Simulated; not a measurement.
# Relative stability

Two relaxed structures of C2H2OS, closed shell (PBE0-D4/def2-TZVP; forces vanish, vibrations not checked).

A:

```xyz
6
angstrom
C 1.6654 -0.0992 -0.3634
C 0.5806 -0.3517 0.1034
S -0.8712 -0.7506 0.8238
O -1.9787 0.0947 -0.0628
H 2.6184 0.1137 -0.7876
H -2.0145 0.9931 0.2866
```

B:

```json
{"atom": "C1", "x (Å)": "1.7295", "y (Å)": "-0.0861", "z (Å)": "-0.3647"}
{"atom": "C2", "x (Å)": "0.6826", "y (Å)": "-0.3398", "z (Å)": "0.1707"}
{"atom": "S3", "x (Å)": "-0.8383", "y (Å)": "-0.4607", "z (Å)": "0.9808"}
{"atom": "O4", "x (Å)": "-1.9498", "y (Å)": "-0.2718", "z (Å)": "0.0399"}
{"atom": "H5", "x (Å)": "2.6583", "y (Å)": "0.1133", "z (Å)": "-0.8477"}
{"atom": "H6", "x (Å)": "-0.6384", "y (Å)": "-1.8140", "z (Å)": "1.1537"}
```

Computed with an electronic-structure code (basis: def2-TZVPP); correlated methods freeze the cores. B3LYP uses VWN-RPA correlation.

Task: Which structure is lower at CCSD(T), and by how much? (Judge from chemistry; the value comes from the calculation.)

Result: The calculation gives: A, by 21.37 kcal/mol (electronic energy, against the other). By their contacts, A is C₂H₂OS (C#CSO) and B is C₂H₂OS ([CH][C][SH][O]).

All methods give the same order:

```csv
method,E(B) − E(A) (kcal/mol)
PBE-D4,18.78
r2SCAN-D4,18.67
PBE0-D4,20.36
B3LYP-D4,20.73
wB97M-V,22.06
HF,23.86
MP2,19.65
CCSD,22.17
CCSD(T),21.37
```

No T1 diagnostic of these runs exceeds 0.017.

Labels in which every atom is bracketed show which atoms are joined, not bond orders.

For scale, one of the runs: CCSD(T)/def2-TZVPP, 163 basis functions, launched by `dft run in.yaml --threads 2 --pin off --events-out ev --progress --plain --max-ram 4352MiB`. Time: 19 s of wall clock on 2 CPU threads of an AMD EPYC 7R13; the host was shared. Peak host memory: 1.3 GiB.
